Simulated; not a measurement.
C₂O₂, SMILES O=C=C=O, harmonic frequencies at the relaxed geometry

Computed with an electronic-structure code through its Python package.

Run as a notebook:

In [1]:
```python
import itertools

import dft as az
from ase.data import atomic_numbers, covalent_radii
import numpy as np
from rdkit import Chem
from rdkit.Chem import AllChem

rd = Chem.AddHs(Chem.MolFromSmiles("O=C=C=O"))
AllChem.EmbedMolecule(rd, randomSeed=166)
AllChem.UFFOptimizeMolecule(rd)
geometry = az.Crystal.molecule()
for atom, xyz in zip(rd.GetAtoms(), rd.GetConformer().GetPositions()):
    geometry = geometry.atom(atom.GetSymbol(), xyz.round(5).tolist())

setup = (
    geometry.calculation()
    .basis(gaussian="def2-SVP")
    .functional("pbe0")
    .scf(lower_state_search="standard")
)
symbols = [site.symbol for site in geometry.cartesian_sites]
start = np.array([site.position_ang for site in geometry.cartesian_sites], dtype=float)
def progress(event):
    if event["event"] == "relax_step":
        row = event["data"]
        print(f"step {row['step']:3d}  E = {row['lagrangian_ev']:.6f} eV  largest force component {row['allowed_force_max_ev_ang']:.4f} eV/A")
```

In [2]:
```python
report = setup.relax(force_tolerance=0.003).session().plan().execute(on_event=progress).report
end = np.array(report["positions_ang"])
```
```text
step   1  E = -6152.633780 eV  largest force component 4.9856 eV/A
step   2  E = -6152.874903 eV  largest force component 1.0297 eV/A
step   3  E = -6152.880789 eV  largest force component 0.0974 eV/A
step   4  E = -6152.880885 eV  largest force component 0.0028 eV/A
```

In [3]:
```python
radius = [covalent_radii[atomic_numbers[s]] for s in symbols]
span = lambda where, i, j: np.linalg.norm(where[i] - where[j])
bonded = [(i, j) for i, j in itertools.combinations(range(len(symbols)), 2) if min(span(start, i, j), span(end, i, j)) < 1.2 * (radius[i] + radius[j])]
print("pair        before    after (A)")
for i, j in bonded:
    print(f"{symbols[i]}{i}-{symbols[j]}{j}".ljust(10), f"{span(start, i, j):8.4f} {span(end, i, j):8.4f}")
```
```text
pair        before    after (A)
O0-C1        1.2374   1.1849
C1-C2        1.2816   1.2957
C2-O3        1.2374   1.1849
```

In [4]:
```python
minimum = az.Crystal.molecule()
for symbol, place in zip(symbols, end):
    minimum = minimum.atom(symbol, place.tolist())
vibrating = minimum.calculation()
vibrating = vibrating.basis(gaussian="def2-SVP").functional("pbe0")
vibrating = vibrating.scf(lower_state_search="standard").phonons(temperatures=(298.15, 498.15, 100))
vib = vibrating.run().report["vibrations"]
sums = vib["harmonic_sums"]
modes = [m["omega_inv_cm"] for m in sums["modes_at_gamma"] if m["rigid_motion"] == "no"]
print("frequencies (1/cm):", " ".join(f"{w:.0f}" for w in modes))
print("imaginary modes:", sum(w < 0 for w in modes), " zero-point energy:", round(sums["zero_point_energy_ev"], 4), "eV")
print("T (K)   F_vib (eV)   S_vib (meV/K)   C_vib (meV/K)")
for row in zip(sums["temperatures_k"], sums["vibrational_free_energy_ev"], vib["entropy_ev_per_k"], vib["heat_capacity_ev_per_k"]):
    print(f"{row[0]:6.1f} {row[1]:11.4f} {1000 * row[2]:13.4f} {1000 * row[3]:15.4f}")
```
```text
RunWarning: phonons: modes at or below zero, which the zero-point energy, F, S and C_V leave out: 1, the lowest at -548.77 cm⁻¹. A minimum has none, and a first-order saddle one
frequencies (1/cm): -549 283 334 712 964 1872 2448
imaginary modes: 1  zero-point energy: 0.41 eV
T (K)   F_vib (eV)   S_vib (meV/K)   C_vib (meV/K)
 298.1      0.3956        0.1371          0.1977
 398.1      0.3786        0.2013          0.2462
 498.1      0.3555        0.2607          0.2846
```

What to keep in mind:
- The settings weren't tested for convergence.
- Warnings are shown shortened and without file and line.
- The frequencies are harmonic and unscaled, in a modest basis. The result belongs to the one conformer reached from this start, and soft torsions count as harmonic oscillators.
- Run time: 16 s on 1 thread of Arm Neoverse V1 (shared host), peak memory 0.23 GiB.

(Lines on the test bed's own set-up are left out of the output.)
